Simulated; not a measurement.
A nudged elastic band was laid between two geometries of CH4NSi (7 atoms, charge -1, multiplicity 1).

All numbers below come from RKS PBE0-D4/def2-SVP.

| Item | Value |
| --- | --- |
| movable images | 7 |
| climbing image | yes |
| spring | 5.0 eV/Å² |
| optimiser | quadratic models (default) |
| start path | through a guess of the saddle point |
| force threshold | 0.03 eV/Å |
| iteration limit | 60 |
| end points | relaxed |

First end point:

```xyz
7
Properties=species:S:1:pos:R:3
C -0.958 -1.795 0.160
N 0.117 -1.123 -0.162
Si 0.510 0.543 -0.130
H -1.788 -1.060 0.547
H 0.918 1.052 -1.496
H -0.532 1.566 0.362
H 1.733 0.817 0.719
```

Last end point:

```xyz
7
Properties=species:S:1:pos:R:3
C -0.499 -1.512 0.463
N 0.412 -0.593 0.270
Si 0.429 1.306 0.119
H -1.481 -0.957 0.406
H 0.852 1.318 -1.377
H -1.081 1.399 -0.195
H 1.368 -0.961 0.313
```

Question: What changes between the two ends?

Answer: Bonds broken: Si3–H7. Bonds formed: N2–H7.

Question: Give the energies along the band, and the barrier.

Answer: The forces met the threshold. The highest image is number 4 of 0 to 8, 45.4 kcal/mol above the first end and 51.8 kcal/mol above the last; the last end lies 6.5 kcal/mol below the first. The profile has 2 maxima (images 1, 4) with wells between them (image 2): this band takes more than one step, which may be the mechanism or a detour left from its start path. A vibrational analysis at the climbing image gives one clearly imaginary mode, 1028i cm⁻¹: a first-order saddle point. The orbitals stay closed-shell, which can raise the energy where a bond breaks towards radicals; this wasn't checked here. Limits of this set-up: an anion without diffuse functions, the dipole of an ion depends on the origin.

```csv
image,path coordinate (Å),energy (kcal/mol),Si3–H7 (Å),N2–H7 (Å)
0,0.00,0.0,1.51,2.67
1,0.87,1.6,1.51,2.58
2,1.74,0.7,1.51,2.56
3,2.61,18.4,1.51,2.23
4,3.48,45.4,1.70,1.65
5,3.89,24.8,1.87,1.21
6,4.31,0.5,2.19,1.03
7,4.73,-4.9,2.37,1.03
8,5.14,-6.5,2.46,1.03
```

Question: What is the geometry of the highest image?

Answer: 
```xyz
7
Properties=species:S:1:pos:R:3:forces:R:3
C -0.672 -1.711 0.238 0.00 0.00 0.00
N -0.069 -0.630 0.133 0.00 0.00 0.00
Si 0.561 1.023 0.113 0.00 0.00 0.00
H -1.730 -1.563 0.621 0.00 0.00 0.00
H 1.042 1.189 -1.333 0.00 0.00 0.00
H -0.680 2.032 -0.084 0.00 0.00 0.00
H 1.549 -0.340 0.312 0.00 0.00 0.00
```

The run took 7 min on 1 thread of Arm Neoverse V1, with other jobs on the host, peak memory 0.13 GiB.
